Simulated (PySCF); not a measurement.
CH3F, SMILES CF. Heavy atoms are numbered as in [CH3:1][F:2]. Hydrogens are named by the atom that carries them.

The structure is a stationary point at r2SCAN-D4/def2-TZVP.

Calculation: B3LYP/def2-TZVPD run with PySCF.

Mulliken values depend strongly on the basis, most of all with diffuse functions as here. ESP charges are fitted to the potential on shells at 1.4 to 2.0 van der Waals radii. Atomic charges (e), one atom of each kind:

```json
[
 {"atom": "C1 (CH3)", "IAO": "(withheld)", "ESP fit": "-0.07", "Mulliken": "-0.30", "meta-Löwdin": "-0.02"},
 {"atom": "F2", "IAO": "(withheld)", "ESP fit": "-0.21", "Mulliken": "-0.30", "meta-Löwdin": "-0.32"},
 {"atom": "H on C1", "IAO": "(withheld)", "ESP fit": "0.10", "Mulliken": "0.20", "meta-Löwdin": "0.11"}
]
```

What belongs in the gaps? (An estimate is asked for; the answer gives what the named calculation found.)


- C1 (CH3), IAO: -0.10
- F2, IAO: -0.34
- H on C1, IAO: 0.15
